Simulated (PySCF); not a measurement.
Donors bound to Ga(CH3)3. All species are isolated molecules in the gas phase. One relaxed conformer stands for each flexible species; it need not be the lowest. Strings in code marks are SMILES.

Method: B3LYP-D3(BJ)/def2-TZVP // PBE0-D3(BJ)/def2-SVP in PySCF. B3LYP has the VWN-RPA correlation part, as in Gaussian. Excitations are Tamm–Dancoff values on a coarser integration grid. The basis has no diffuse functions, so Rydberg states are missing or too high.

```tsv
species	S1 excitation (TDA) (eV)	S1 oscillator strength
adduct with H2O	5.35	0.011
adduct with O(CH3)2 ([Ga(CH3)3(O(CH3)2)])	6.19	?
adduct with pyridine ([Ga(CH3)3(pyridine)])	3.65	0.042
free base H2S (`S`)	–	–
adduct with S(CH3)2 ([Ga(CH3)3(S(CH3)2)])	5.85	?
free base S(CH3)2 (`CSC`)	5.40	0.000
```

Question: What belongs in the gaps?

Answer: 
- adduct with O(CH3)2 ([Ga(CH3)3(O(CH3)2)]), S1 oscillator strength: 0.048
- adduct with S(CH3)2 ([Ga(CH3)3(S(CH3)2)]), S1 oscillator strength: 0.005
